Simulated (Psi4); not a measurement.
# U-r2SCAN/cc-pVTZ (sweep point 7) run of CF (SMILES [C]F)

Aim: the vertical ionisation energy of CF at U-r2SCAN/cc-pVTZ (sweep point 7), from 2 runs. The job is set up through a Python script.

The calculation is run with Psi4 1.11.

4 further runs of the same task are left out: 4 set aside as unsound or not needed.

## Step 1: The molecule

CF: 2 atoms, total charge 0, spin state doublet. SMILES: `[C]F`. The shape is that of a PBE0-D4/def2-TZVP optimisation.

Bond lengths: C1–F2 1.268 Å.

## Step 2: A single-point energy at U-r2SCAN/cc-pVTZ (sweep point 7)

File calc.py:

```python
import psi4

psi4.set_memory(1600000000)
psi4.set_num_threads(1)
psi4.set_output_file('cf.out', False)

geom = psi4.geometry("""
0 2
C      0.000000     0.000000     0.003080
F      0.000000     0.000000     1.271320
symmetry c1
""")

psi4.set_options({
    'basis': 'cc-pVTZ',
    'reference': 'uks',
    'puream': True,
    'scf_type': 'pk',
    'dft_radial_points': 150,
    'dft_spherical_points': 974,
    'maxiter': 100,
})

E = psi4.energy('r2scan')
print(f'total energy {E:.8f} hartree = {E * 27.211386:.5f} eV')
for k, v in sorted(psi4.core.scalar_variables().items()):
    print(f'{k:45s} {v:18.10f}')
```

Command:

```sh
python calc.py
```

cf.out:

```text
[...]
  Running in c1 symmetry.
[...]
  Nuclear repulsion =   22.531673323803066
[...]
  Multiplicity = 2
[...]
  Nalpha       = 8
  Nbeta        = 7
[...]
    Number of basis functions: 60
[...]
   @UKS iter   1:  -137.74574508836824   -3.08750e-01   3.54402e-03 DIIS/ADIIS
[...]
   @UKS iter   8:  -137.76812928341297   -1.11681e-08   3.58258e-07 DIIS
[...]
   @S^2 Observed:                7.556551575E-01
[...]
    Orbital Energies [Eh]
    ---------------------
    Alpha Occupied:
       1A    -24.598550     2A    -10.179450     3A     -1.292373
       4A     -0.659775     5A     -0.512593     6A     -0.507109
       7A     -0.382088     8A     -0.181812
    Alpha Virtual:
       9A     -0.134764    10A      0.123584    11A      0.283939
      12A      0.313513    13A      0.316802    14A      0.384906
      15A      0.618670    16A      0.634477    17A      0.648441
      18A      0.726243    19A      0.730506    20A      0.844383
      21A      0.852715    22A      1.108944    23A      1.448404
      24A      1.847739    25A      1.849291    26A      1.875810
[...]
  @UKS Final Energy:  -137.76812928341297
   => Energetics <=
    Nuclear Repulsion Energy =             22.5316733238030658
    One-Electron Energy =                -234.1172899545238693
    Two-Electron Energy =                  89.4901149357416159
    DFT Exchange-Correlation Energy =     -15.6726275884337909
    Empirical Dispersion Energy =           0.0000000000000000
    VV10 Nonlocal Energy =                  0.0000000000000000
    Total Energy =                       -137.7681292834129749
[...]
 Multipole Moments:
 ------------------------------------------------------------------------------------
     Multipole            Electronic (a.u.)      Nuclear  (a.u.)        Total (a.u.)
 ------------------------------------------------------------------------------------
 L = 1.  Multiply by 2.5417464519 to convert [e a0] to [Debye]
 Dipole X            :          0.0000000            0.0000000            0.0000000
 Dipole Y            :         -0.0000000            0.0000000           -0.0000000
 Dipole Z            :          0.8107591           -0.4631463            0.3476128
 Magnitude           :                                                    0.3476128
[...]
```

On the terminal:

```text
total energy -137.76812928 hartree = -3748.86174 eV
CURRENT ENERGY                                   -137.7681292834
CURRENT REFERENCE ENERGY                         -137.7681292834
DD SOLVATION ENERGY                                 0.0000000000
DFT FUNCTIONAL TOTAL ENERGY                      -137.7681292834
DFT TOTAL ENERGY                                 -137.7681292834
DFT VV10 ENERGY                                     0.0000000000
DFT XC ENERGY                                     -15.6726275884
GRID ELECTRONS ALPHA                                8.0000000017
GRID ELECTRONS BETA                                 7.0000000018
GRID ELECTRONS TOTAL                               15.0000000035
NUCLEAR REPULSION ENERGY                           22.5316733238
ONE-ELECTRON ENERGY                              -234.1172899545
PCM POLARIZATION ENERGY                             0.0000000000
PE ENERGY                                           0.0000000000
SCF ITERATION ENERGY                             -137.7681292834
SCF ITERATIONS                                      8.0000000000
SCF TOTAL ENERGY                                 -137.7681292834
TWO-ELECTRON ENERGY                                89.4901149357
XC GRID RADIAL POINTS                             150.0000000000
XC GRID SPHERICAL POINTS                          974.0000000000
XC GRID TOTAL POINTS                           279376.0000000000
```

Run time: 26 s. Hardware: 1 thread of Intel Xeon at 2.70GHz, shared host; peak memory 0.84 GiB.

## Step 3: The singlet cation, same level

File run.py:

```python
import psi4

psi4.set_memory('1600 MB')
psi4.set_num_threads(1)
psi4.set_output_file('run.log', False)

molecule = psi4.geometry("""
1 1
C      0.000000     0.000000     0.003080
F      0.000000     0.000000     1.271320
symmetry c1
""")

psi4.set_options(dict(basis='cc-pVTZ', reference='rks', puream=True, scf_type='pk', dft_radial_points=150, dft_spherical_points=974))

E, wfn = psi4.energy("r2scan", molecule=molecule, return_wfn=True)
print(f'total energy {E:.8f} hartree = {E * 27.211386:.5f} eV')
```

Command:

```sh
python run.py
```

run.log:

```text
[...]
  Running in c1 symmetry.
[...]
  Nuclear repulsion =   22.531673323803066
[...]
  Multiplicity = 1
[...]
  Nalpha       = 7
  Nbeta        = 7
[...]
    Number of basis functions: 60
[...]
   @RKS iter   1:  -137.39766610072837    3.93287e-02   2.20975e-03 ADIIS/DIIS
[...]
   @RKS iter   7:  -137.40868079338929   -3.51363e-09   1.00376e-07 DIIS
[...]
    Orbital Energies [Eh]
    ---------------------
    Doubly Occupied:
       1A    -25.027536     2A    -10.694095     3A     -1.696920
       4A     -1.050798     5A     -0.893829     6A     -0.893829
       7A     -0.771661
[...]
  @RKS Final Energy:  -137.40868079338929
   => Energetics <=
    Nuclear Repulsion Energy =             22.5316733238030658
    One-Electron Energy =                -227.9359373545544827
    Two-Electron Energy =                  83.2387505971199033
    DFT Exchange-Correlation Energy =     -15.2431673597577788
    Empirical Dispersion Energy =           0.0000000000000000
    VV10 Nonlocal Energy =                  0.0000000000000000
    Total Energy =                       -137.4086807933892942
[...]
 Multipole Moments:
 ------------------------------------------------------------------------------------
     Multipole            Electronic (a.u.)      Nuclear  (a.u.)        Total (a.u.)
 ------------------------------------------------------------------------------------
 L = 1.  Multiply by 2.5417464519 to convert [e a0] to [Debye]
 Dipole X            :         -0.0000000            0.0000000           -0.0000000
 Dipole Y            :          0.0000000            0.0000000            0.0000000
 Dipole Z            :         -0.1767777           -0.4631463           -0.6399240
 Magnitude           :                                                    0.6399240
[...]
```

The script printed:

```text
total energy -137.40868079 hartree = -3739.08065 eV
```

It took 21 s on 1 thread of Intel Xeon at 2.70GHz, shared host; peak memory 0.85 GiB.

## Step 4: Results

At U-r2SCAN/cc-pVTZ (sweep point 7):

```
                                          quantity          value
                          doublet CF: total energy  -137.76813 Eh
                         doublet CF: dipole moment         0.88 D
    doublet CF: HOMO energy (highest over α and β)       -4.95 eV
     doublet CF: LUMO energy (lowest over α and β)       -3.67 eV
                                  doublet CF: ⟨S²⟩          0.756
                      singlet cation: total energy  -137.40868 Eh
                       singlet cation: HOMO energy      -21.00 eV
                       singlet cation: LUMO energy      -14.45 eV
                     singlet cation: HOMO–LUMO gap        6.55 eV
vertical ionisation energy (to the singlet cation)       9.781 eV
```

**Reading.** Removing an electron at fixed nuclei costs 9.78 eV (944 kJ/mol). 
